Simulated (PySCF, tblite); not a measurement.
# C3H4: protonation, NMR shifts

What do calculations give for the protonation, NMR shifts of C3H4 (`C=C=C`)?

Programs: tblite 0.8.0 and PySCF 2.14.0, with routines of our own; each step states its level. All values are computed. Atoms count from 0.

## (1) The starting structure

7 atoms, charge 0, multiplicity 1; geometry from: start built from the parent or by distance geometry.

## (2) Relaxing the molecule with GFN2-xTB

The job: settings as JSON, then the geometry in Å.

```
{"job": {"kind": "relax", "xc": "GFN2-xTB", "basis": "xTB"}, "charge": 0, "multiplicity": 1}
C      1.308900     0.004200    -0.006300
C     -0.010100     0.010400    -0.024700
C     -1.278200    -0.022000     0.009200
H      1.782700    -0.659700    -0.686300
H      1.773200     0.696000     0.674000
H     -1.796100     0.650900    -0.695900
H     -1.773700    -0.670100     0.675800
```

On the command line:

```console
OMP_NUM_THREADS=1 python redox_run.py task.json out
```

The driver reads the jobs from task.json and runs them one after another.

The program printed:

```text
step      E/eV     max force
  0    -227.72659    3.229
  1    -227.66375    6.517
  2    -227.82017    0.540
  3    -227.83516    0.473
  4    -227.88488    0.469
  5    -227.89355    0.276
  6    -227.89528    0.107
  7    -227.89580    0.067
  8    -227.89605    0.049
  9    -227.89614    0.032
 10    -227.89619    0.020
 11    -227.89622    0.015
 12    -227.89623    0.013
 13    -227.89624    0.013
 14    -227.89626    0.016
 15    -227.89628    0.016
 16    -227.89629    0.011
 17    -227.89629    0.005
```

Relaxation path: (the energy doesn't fall at every step)

```
step  energy from step 0 (eV)  largest force (eV/Å)
   0                   0.0000                3.2285
   1                   0.0628                6.5173
   2                  -0.0936                0.5401
   3                  -0.1086                0.4727
   4                  -0.1583                0.4688
   5                  -0.1670                0.2763
   6                  -0.1687                0.1070
   7                  -0.1692                0.0667
   8                  -0.1695                0.0486
   9                  -0.1696                0.0318
  10                  -0.1696                0.0201
  11                  -0.1696                0.0149
  12                  -0.1696                0.0134
  13                  -0.1697                0.0130
  14                  -0.1697                0.0158
  15                  -0.1697                0.0160
  16                  -0.1697                0.0107
  17                  -0.1697                0.0051
```

Close pairs (by a distance rule), those that changed most:

| bond | before (Å) | after (Å) | change (Å) |
| --- | --- | --- | --- |
| C0–C1 | 1.319 | 1.294 | -0.026 |
| C2–H5 | 1.104 | 1.078 | -0.026 |
| C2–H6 | 1.054 | 1.078 | +0.025 |
| C1–C2 | 1.269 | 1.293 | +0.025 |
| C0–H3 | 1.062 | 1.078 | +0.016 |
| C0–H4 | 1.076 | 1.078 | +0.002 |

The final coordinates are the input of the step that follows.

## (3) Vibrational analysis with GFN2-xTB

The job: settings as JSON, then the geometry in Å.

```
{"job": {"kind": "ir", "xc": "GFN2-xTB", "basis": "xTB"}, "charge": 0, "multiplicity": 1}
C      1.294561     0.012174    -0.008787
C      0.001098     0.001894    -0.008935
C     -1.292346    -0.009185    -0.007173
H      1.867301    -0.637063    -0.651306
H      1.855885     0.671187     0.633821
H     -1.867527     0.628210    -0.659285
H     -1.852305    -0.657407     0.647510
```

The program printed:

```text
mode    cm-1     km/mol
  1     324.5      0.60
  2     324.5      0.59
  3     829.2     43.74
  4     829.4     43.71
  5     848.2      0.00
  6     977.1      0.03
  7     977.4      0.03
  8    1161.4      0.00
  9    1371.3      2.46
 10    1445.1      0.00
 11    2105.3    155.88
 12    3077.5     27.04
 13    3078.2      0.46
 14    3085.0     19.41
 15    3085.3     19.40
ZPE 140.677  H(298)-E 153.486  G(298)-E 80.540 kJ/mol  S 244.66 J/(mol K)
```

Which atoms move in the most intense modes:

```
cm⁻¹  km/mol                               atoms
 324     0.6  C1 56 %, C0 12 %, H6 11 %, H5 11 %
 829    43.7           H4 34 %, H3 34 %, C0 20 %
 829    43.7           H5 34 %, H6 34 %, C2 20 %
1371     2.5  H4 23 %, H3 23 %, H6 23 %, H5 23 %
2105   155.9           C1 68 %, C0 15 %, C2 15 %
3078    27.0  H3 31 %, H4 29 %, H6 18 %, H5 18 %
3085    19.4                    H5 45 %, H6 45 %
3085    19.4                    H4 46 %, H3 44 %
```

## (4) Geometry optimisation at PBE0-D3(BJ)/def2-SVP

The job, as its differences from that of step 3:

```diff
@@ -1,2 +1,2 @@
-{"job": {"kind": "ir", "xc": "GFN2-xTB", "basis": "xTB"}, "charge": 0, "multiplicity": 1}
+{"job": {"xc": "PBE0", "basis": "def2-SVP", "d3": "d3bj", "grid": 1, "kind": "geom"}, "charge": 0, "multiplicity": 1}
 C      1.294561     0.012174    -0.008787
```

The program printed:

```text
step   0  E = -116.42356078  max force = 0.008878
step   1  E = -116.42490047  max force = 0.001713
step   2  E = -116.42490449  max force = 0.000068
optimisation converged
```

It took 2.8 s on 1 thread of Arm Neoverse V1, shared host.

Relaxation path:

```csv
step,energy from step 0 (eV),largest force component (eV/Å)
0,0.0000,0.4565
1,-0.0365,0.0881
2,-0.0366,0.0035
```

Distances of close pairs at the start and the end, largest changes first:

```csv
bond,before (Å),after (Å),change (Å)
C0–H4,1.078,1.095,+0.017
C2–H5,1.078,1.095,+0.017
C2–H6,1.078,1.095,+0.017
C0–H3,1.078,1.095,+0.017
C1–C2,1.293,1.308,+0.014
C0–C1,1.294,1.308,+0.014
```

The final coordinates are the input of the step that follows.

```csv
at the end point,value
point group (found at 0.08 Å tolerance),D2d
"rotational constants (GHz, main isotopes)","142.8, 8.871, 8.871"
dipole moment (D),0.00
```

## (5) Harmonic vibrations (C₃H₄): PBE0-D3(BJ)/def2-SVP

The job: settings as JSON, then the geometry in Å.

```
{"job": {"xc": "PBE0", "basis": "def2-SVP", "d3": "d3bj", "grid": 2, "kind": "hessian"}, "charge": 0, "multiplicity": 1}
C      1.308575     0.012859    -0.008524
C      0.000962     0.001161    -0.007427
C     -1.306650    -0.010608    -0.006167
H      1.880666    -0.650313    -0.665712
H      1.869747     0.686131     0.647808
H     -1.879917     0.641010    -0.673809
H     -1.866647    -0.672451     0.662672
```

The program printed:

```text
coarse grid: 5744 points
cycle   1  E = -116.3889538879  dE =  2.028e-01  |g| = 2.412e-01  |ddm| = 2.776e+00
cycle   2  E = -116.3937761206  dE = -4.822e-03  |g| = 2.121e-01  |ddm| = 4.582e-01
cycle   3  E = -116.4063448466  dE = -1.257e-02  |g| = 1.054e-02  |ddm| = 2.183e-01
cycle   4  E = -116.4063196371  dE =  2.521e-05  |g| = 1.511e-02  |ddm| = 2.661e-02
cycle   5  E = -116.4063779528  dE = -5.832e-05  |g| = 3.716e-04  |ddm| = 1.283e-02
cycle   6  E = -116.4063779974  dE = -4.460e-08  |g| = 9.299e-05  |ddm| = 8.889e-04
final grid: 55112 points
cycle   7  E = -116.4249130377  dE = -8.491e-06  |g| = 4.171e-03  |ddm| = 1.227e-02
cycle   8  E = -116.4249140122  dE = -9.746e-07  |g| = 3.799e-03  |ddm| = 8.257e-03
cycle   9  E = -116.4249182185  dE = -4.206e-06  |g| = 3.897e-04  |ddm| = 4.020e-03
cycle  10  E = -116.4249182555  dE = -3.703e-08  |g| = 4.593e-05  |ddm| = 3.780e-04
cycle  11  E = -116.4249182561  dE = -6.163e-10  |g| = 7.504e-06  |ddm| = 5.013e-05
cycle  12  E = -116.4249182561  dE = -1.162e-11  |g| = 1.163e-06  |ddm| = 6.283e-06
converged SCF energy = -116.4249182561

mode    cm-1
  1     373.5
  2     373.5
  3     861.5
  4     861.5
  5     876.5
  6     990.8
  7     990.8
  8    1116.3
  9    1384.9
 10    1462.9
 11    2094.2
 12    3150.7
 13    3153.8
 14    3245.4
 15    3245.4
ZPE 144.639  H(298)-E 157.100  G(298)-E 84.688 kJ/mol  S 242.87 J/(mol K)
```

Run time: 21 s. Hardware: 1 thread of Arm Neoverse V1, shared host; peak memory 0.88 GiB.

Zero-point energy 144.64 kJ/mol (xTB gave 140.68).

## (6) Single point (C3H4): wB97X-D3(BJ)/def2-TZVP

Geometry: PBE0-D3(BJ)/def2-SVP.

The job, as its differences from that of step 5:

```diff
@@ -1,2 +1,2 @@
-{"job": {"xc": "PBE0", "basis": "def2-SVP", "d3": "d3bj", "grid": 2, "kind": "hessian"}, "charge": 0, "multiplicity": 1}
+{"job": {"kind": "sp", "xc": "wB97X", "basis": "def2-TZVP", "d3": "d3bj", "grid": 2}, "charge": 0, "multiplicity": 1}
 C      1.308575     0.012859    -0.008524
```

The program printed:

```text
coarse grid: 5744 points
cycle   1  E = -116.7517780588  dE =  2.954e-01  |g| = 1.748e-01  |ddm| = 1.926e+00
cycle   2  E = -116.7616048329  dE = -9.827e-03  |g| = 6.380e-02  |ddm| = 2.278e-01
cycle   3  E = -116.7626975322  dE = -1.093e-03  |g| = 2.071e-02  |ddm| = 7.257e-02
cycle   4  E = -116.7628527449  dE = -1.552e-04  |g| = 2.670e-03  |ddm| = 2.757e-02
cycle   5  E = -116.7628586491  dE = -5.904e-06  |g| = 8.375e-04  |ddm| = 7.645e-03
final grid: 55112 points
cycle   6  E = -116.7539601854  dE = -1.682e-05  |g| = 1.469e-03  |ddm| = 5.259e-02
cycle   7  E = -116.7539606024  dE = -4.170e-07  |g| = 7.173e-04  |ddm| = 3.788e-03
cycle   8  E = -116.7539607222  dE = -1.198e-07  |g| = 1.156e-04  |ddm| = 5.967e-04
cycle   9  E = -116.7539607267  dE = -4.425e-09  |g| = 7.336e-05  |ddm| = 2.458e-04
converged SCF energy = -116.7539607267
```

Wall time 1.8 s (1 thread of Arm Neoverse V1, shared host); peak memory 0.46 GiB.

## (7) Harmonic vibrations (C3H5+, C=[C+]C): PBE0-D3(BJ)/def2-SVP

The job: settings as JSON, then the geometry in Å.

```
{"job": {"xc": "PBE0", "basis": "def2-SVP", "d3": "d3bj", "grid": 2, "kind": "hessian"}, "charge": 1, "multiplicity": 1}
C      1.335979    -0.127833     0.133096
C     -0.056491    -0.027914     0.026101
C     -1.327410     0.024502    -0.040463
H      1.830426    -0.457048    -0.796437
H      1.805680     0.745278     0.617889
H     -1.815907     0.783297    -0.678651
H     -1.967660    -0.673551     0.526550
H      1.436318    -0.976977     0.861237
```

The program printed:

```text
coarse grid: 6360 points
cycle   1  E = -116.6717735989  dE =  5.095e-01  |g| = 3.139e-01  |ddm| = 2.832e+00
cycle   2  E = -116.6277257043  dE =  4.405e-02  |g| = 5.289e-01  |ddm| = 7.959e-01
cycle   3  E = -116.6989488531  dE = -7.122e-02  |g| = 4.554e-02  |ddm| = 4.156e-01
cycle   4  E = -116.6994188671  dE = -4.700e-04  |g| = 2.514e-02  |ddm| = 6.671e-02
cycle   5  E = -116.6995915727  dE = -1.727e-04  |g| = 3.750e-03  |ddm| = 2.284e-02
cycle   6  E = -116.6995956548  dE = -4.082e-06  |g| = 7.201e-04  |ddm| = 3.885e-03
final grid: 60488 points
cycle   7  E = -116.7176613570  dE = -9.228e-06  |g| = 3.751e-03  |ddm| = 1.035e-02
cycle   8  E = -116.7176617427  dE = -3.857e-07  |g| = 3.603e-03  |ddm| = 6.352e-03
cycle   9  E = -116.7176651477  dE = -3.405e-06  |g| = 7.787e-04  |ddm| = 3.259e-03
cycle  10  E = -116.7176653104  dE = -1.628e-07  |g| = 6.881e-05  |ddm| = 6.697e-04
cycle  11  E = -116.7176653114  dE = -9.886e-10  |g| = 3.148e-05  |ddm| = 7.570e-05
cycle  12  E = -116.7176653117  dE = -2.692e-10  |g| = 4.083e-06  |ddm| = 2.956e-05
cycle  13  E = -116.7176653117  dE = -3.894e-12  |g| = 6.847e-07  |ddm| = 4.951e-06
converged SCF energy = -116.7176653117

mode    cm-1
  1     199.3
  2     287.9
  3     351.5
  4     540.0
  5     828.9
  6     920.7
  7     999.8
  8    1009.6
  9    1225.9
 10    1276.2
 11    1299.4
 12    1414.8
 13    1980.3
 14    2930.3
 15    3077.7
 16    3091.2
 17    3166.0
 18    3175.1
ZPE 166.129  H(298)-E 180.750  G(298)-E 100.334 kJ/mol  S 269.72 J/(mol K)
```

Wall time 30 s (1 thread of Arm Neoverse V1, shared host); peak memory 0.99 GiB.

Zero-point energy 166.13 kJ/mol (xTB gave 159.68).

## (8) Single point (C3H4): wB97X-D3(BJ)/def2-TZVP in dimethylsulfoxide

Geometry: PBE0-D3(BJ)/def2-SVP.

The job: settings as JSON, then the geometry in Å.

```
{"job": {"kind": "sp", "xc": "wB97X", "basis": "def2-TZVP", "d3": "d3bj", "grid": 2, "solvent": "dimethylsulfoxide"}, "charge": 0, "multiplicity": 1}
C      1.308575     0.012859    -0.008524
C      0.000962     0.001161    -0.007427
C     -1.306650    -0.010608    -0.006167
H      1.880666    -0.650313    -0.665712
H      1.869747     0.686131     0.647808
H     -1.879917     0.641010    -0.673809
H     -1.866647    -0.672451     0.662672
```

The program printed:

```text
final grid: 55112 points
cycle   1  E = -116.7572917159  dE = -2.707e-04  |g| = 1.024e-02  |ddm| = 1.288e-01
cycle   2  E = -116.7573212163  dE = -2.950e-05  |g| = 7.222e-03  |ddm| = 4.187e-02
cycle   3  E = -116.7573342706  dE = -1.305e-05  |g| = 1.597e-03  |ddm| = 8.595e-03
cycle   4  E = -116.7573356344  dE = -1.364e-06  |g| = 7.122e-04  |ddm| = 7.522e-03
cycle   5  E = -116.7573358181  dE = -1.838e-07  |g| = 4.995e-05  |ddm| = 2.418e-03
cycle   6  E = -116.7573358199  dE = -1.733e-09  |g| = 6.053e-06  |ddm| = 2.647e-04
converged SCF energy = -116.7573358199
```

It took 1.9 s on 1 thread of Arm Neoverse V1, shared host; peak memory 0.48 GiB.

## (9) Single point (C₃H₅+, C=[C+]C): wB97X-D3(BJ)/def2-TZVP in dimethylsulfoxide

Geometry: PBE0-D3(BJ)/def2-SVP.

The job: settings as JSON, then the geometry in Å.

```
{"job": {"kind": "sp", "xc": "wB97X", "basis": "def2-TZVP", "d3": "d3bj", "grid": 2, "solvent": "dimethylsulfoxide"}, "charge": 1, "multiplicity": 1}
C      1.335979    -0.127833     0.133096
C     -0.056491    -0.027914     0.026101
C     -1.327410     0.024502    -0.040463
H      1.830426    -0.457048    -0.796437
H      1.805680     0.745278     0.617889
H     -1.815907     0.783297    -0.678651
H     -1.967660    -0.673551     0.526550
H      1.436318    -0.976977     0.861237
```

The program printed:

```text
final grid: 60488 points
cycle   1  E = -117.1501942591  dE = -1.999e-04  |g| = 1.014e-02  |ddm| = 1.242e-01
cycle   2  E = -117.1502071469  dE = -1.289e-05  |g| = 8.306e-03  |ddm| = 3.264e-02
cycle   3  E = -117.1502237450  dE = -1.660e-05  |g| = 1.192e-03  |ddm| = 5.987e-03
cycle   4  E = -117.1502243192  dE = -5.742e-07  |g| = 2.778e-04  |ddm| = 4.929e-03
cycle   5  E = -117.1502243538  dE = -3.457e-08  |g| = 8.230e-05  |ddm| = 7.757e-04
cycle   6  E = -117.1502243575  dE = -3.725e-09  |g| = 2.924e-05  |ddm| = 1.565e-04
converged SCF energy = -117.1502243575
```

Run time: 2.2 s. Hardware: 1 thread of Arm Neoverse V1, shared host; peak memory 0.53 GiB.

## (10) Single point (C₃H₄): wB97X-D3(BJ)/def2-TZVP in toluene

Geometry: PBE0-D3(BJ)/def2-SVP.

The job: settings as JSON, then the geometry in Å.

```
{"job": {"kind": "sp", "xc": "wB97X", "basis": "def2-TZVP", "d3": "d3bj", "grid": 2, "solvent": "toluene"}, "charge": 0, "multiplicity": 1}
C      1.308575     0.012859    -0.008524
C      0.000962     0.001161    -0.007427
C     -1.306650    -0.010608    -0.006167
H      1.880666    -0.650313    -0.665712
H      1.869747     0.686131     0.647808
H     -1.879917     0.641010    -0.673809
H     -1.866647    -0.672451     0.662672
```

The program printed:

```text
final grid: 55112 points
cycle   1  E = -116.7555144309  dE = -6.038e-05  |g| = 5.116e-03  |ddm| = 6.236e-02
cycle   2  E = -116.7555201303  dE = -5.699e-06  |g| = 3.962e-03  |ddm| = 1.635e-02
cycle   3  E = -116.7555239055  dE = -3.775e-06  |g| = 6.799e-04  |ddm| = 3.735e-03
cycle   4  E = -116.7555241267  dE = -2.211e-07  |g| = 3.218e-04  |ddm| = 2.444e-03
cycle   5  E = -116.7555241649  dE = -3.823e-08  |g| = 2.210e-05  |ddm| = 9.769e-04
cycle   6  E = -116.7555241653  dE = -3.623e-10  |g| = 3.774e-06  |ddm| = 1.228e-04
converged SCF energy = -116.7555241653
```

Run time: 1.8 s. Hardware: 1 thread of Arm Neoverse V1, shared host; peak memory 0.48 GiB.

## (11) Single point (C₃H₅+, C=[C+]C): wB97X-D3(BJ)/def2-TZVP in toluene

Geometry: PBE0-D3(BJ)/def2-SVP.

The job: settings as JSON, then the geometry in Å.

```
{"job": {"kind": "sp", "xc": "wB97X", "basis": "def2-TZVP", "d3": "d3bj", "grid": 2, "solvent": "toluene"}, "charge": 1, "multiplicity": 1}
C      1.335979    -0.127833     0.133096
C     -0.056491    -0.027914     0.026101
C     -1.327410     0.024502    -0.040463
H      1.830426    -0.457048    -0.796437
H      1.805680     0.745278     0.617889
H     -1.815907     0.783297    -0.678651
H     -1.967660    -0.673551     0.526550
H      1.436318    -0.976977     0.861237
```

The program printed:

```text
final grid: 60488 points
cycle   1  E = -117.1091025258  dE = -5.178e-05  |g| = 5.164e-03  |ddm| = 6.823e-02
cycle   2  E = -117.1091051232  dE = -2.597e-06  |g| = 4.475e-03  |ddm| = 1.626e-02
cycle   3  E = -117.1091099258  dE = -4.803e-06  |g| = 5.613e-04  |ddm| = 3.049e-03
cycle   4  E = -117.1091100367  dE = -1.109e-07  |g| = 1.446e-04  |ddm| = 2.070e-03
cycle   5  E = -117.1091100457  dE = -9.004e-09  |g| = 3.918e-05  |ddm| = 4.276e-04
converged SCF energy = -117.1091100457
```

It took 1.9 s on 1 thread of Arm Neoverse V1, shared host; peak memory 0.53 GiB.

## (12) Harmonic vibrations (C3H5+, C=C[CH2+]): PBE0-D3(BJ)/def2-SVP

The job: settings as JSON, then the geometry in Å.

```
{"job": {"xc": "PBE0", "basis": "def2-SVP", "d3": "d3bj", "grid": 2, "kind": "hessian"}, "charge": 1, "multiplicity": 1}
C      1.185642    -0.019679     0.119337
C     -0.003307     0.672697    -0.014106
C     -1.178789    -0.042297    -0.147506
H      1.209804    -1.117194     0.120554
H      2.143745     0.504124     0.227431
H     -2.146711     0.463000    -0.256253
H     -1.181930    -1.140072    -0.148196
H     -0.013740     1.767245    -0.014357
```

The program printed:

```text
coarse grid: 6360 points
cycle   1  E = -116.7012050916  dE =  3.849e-01  |g| = 1.803e-01  |ddm| = 2.668e+00
cycle   2  E = -116.7042477255  dE = -3.043e-03  |g| = 1.726e-01  |ddm| = 4.179e-01
cycle   3  E = -116.7117081739  dE = -7.460e-03  |g| = 2.727e-02  |ddm| = 1.568e-01
cycle   4  E = -116.7118513867  dE = -1.432e-04  |g| = 1.290e-02  |ddm| = 3.381e-02
cycle   5  E = -116.7118982737  dE = -4.689e-05  |g| = 6.483e-04  |ddm| = 1.243e-02
cycle   6  E = -116.7118983712  dE = -9.748e-08  |g| = 1.555e-04  |ddm| = 7.979e-04
final grid: 60488 points
cycle   7  E = -116.7298622553  dE = -1.236e-05  |g| = 4.065e-03  |ddm| = 1.345e-02
cycle   8  E = -116.7298635057  dE = -1.250e-06  |g| = 3.579e-03  |ddm| = 7.123e-03
cycle   9  E = -116.7298671084  dE = -3.603e-06  |g| = 4.228e-04  |ddm| = 3.412e-03
cycle  10  E = -116.7298671528  dE = -4.442e-08  |g| = 1.129e-04  |ddm| = 4.203e-04
cycle  11  E = -116.7298671555  dE = -2.687e-09  |g| = 6.298e-05  |ddm| = 1.394e-04
cycle  12  E = -116.7298671566  dE = -1.148e-09  |g| = 6.055e-06  |ddm| = 5.737e-05
cycle  13  E = -116.7298671566  dE = -1.063e-11  |g| = 6.671e-07  |ddm| = 7.930e-06
converged SCF energy = -116.7298671566

mode    cm-1
  1     318.2
  2     434.3
  3     607.0
  4     940.5
  5    1033.2
  6    1047.1
  7    1143.5
  8    1144.1
  9    1287.8
 10    1305.0
 11    1420.9
 12    1534.9
 13    1645.4
 14    3155.8
 15    3157.8
 16    3222.6
 17    3276.3
 18    3276.9
ZPE 179.149  H(298)-E 191.741  G(298)-E 116.259 kJ/mol  S 253.17 J/(mol K)
```

Run time: 30 s. Hardware: 1 thread of Arm Neoverse V1, shared host; peak memory 0.98 GiB.

Zero-point energy 179.15 kJ/mol (xTB gave 166.25).

## (13) Single point (C3H5+, C=C[CH2+]): wB97X-D3(BJ)/def2-TZVP in dimethylsulfoxide

Geometry: PBE0-D3(BJ)/def2-SVP.

The job, as its differences from that of step 12:

```diff
@@ -1,2 +1,2 @@
-{"job": {"xc": "PBE0", "basis": "def2-SVP", "d3": "d3bj", "grid": 2, "kind": "hessian"}, "charge": 1, "multiplicity": 1}
+{"job": {"kind": "sp", "xc": "wB97X", "basis": "def2-TZVP", "d3": "d3bj", "grid": 2, "solvent": "dimethylsulfoxide"}, "charge": 1, "multiplicity": 1}
 C      1.185642    -0.019679     0.119337
```

The program printed:

```text
final grid: 60488 points
cycle   1  E = -117.1637581359  dE = -1.815e-04  |g| = 4.824e-03  |ddm| = 1.104e-01
cycle   2  E = -117.1637697630  dE = -1.163e-05  |g| = 1.470e-03  |ddm| = 2.508e-02
cycle   3  E = -117.1637709215  dE = -1.158e-06  |g| = 6.556e-04  |ddm| = 6.154e-03
cycle   4  E = -117.1637710991  dE = -1.777e-07  |g| = 1.533e-04  |ddm| = 2.084e-03
cycle   5  E = -117.1637711096  dE = -1.042e-08  |g| = 5.776e-05  |ddm| = 2.442e-04
cycle   6  E = -117.1637711109  dE = -1.319e-09  |g| = 1.376e-05  |ddm| = 1.111e-04
converged SCF energy = -117.1637711109
```

It took 2.2 s on 1 thread of Arm Neoverse V1, shared host; peak memory 0.53 GiB.

## (14) Single point (C3H5+, C=C[CH2+]): wB97X-D3(BJ)/def2-TZVP in toluene

Geometry: PBE0-D3(BJ)/def2-SVP.

The job, as its differences from that of step 13:

```diff
@@ -1,2 +1,2 @@
-{"job": {"kind": "sp", "xc": "wB97X", "basis": "def2-TZVP", "d3": "d3bj", "grid": 2, "solvent": "dimethylsulfoxide"}, "charge": 1, "multiplicity": 1}
+{"job": {"kind": "sp", "xc": "wB97X", "basis": "def2-TZVP", "d3": "d3bj", "grid": 2, "solvent": "toluene"}, "charge": 1, "multiplicity": 1}
 C      1.185642    -0.019679     0.119337
```

The program printed:

```text
final grid: 60488 points
cycle   1  E = -117.1229765166  dE = -4.791e-05  |g| = 2.498e-03  |ddm| = 6.112e-02
cycle   2  E = -117.1229790098  dE = -2.493e-06  |g| = 7.804e-04  |ddm| = 1.282e-02
cycle   3  E = -117.1229792295  dE = -2.197e-07  |g| = 2.855e-04  |ddm| = 2.650e-03
cycle   4  E = -117.1229792610  dE = -3.145e-08  |g| = 5.710e-05  |ddm| = 1.165e-03
cycle   5  E = -117.1229792623  dE = -1.300e-09  |g| = 2.145e-05  |ddm| = 1.017e-04
converged SCF energy = -117.1229792623
```

Run time: 2 s. Hardware: 1 thread of Arm Neoverse V1, shared host; peak memory 0.53 GiB.

(Continued in part 2 of 2.)
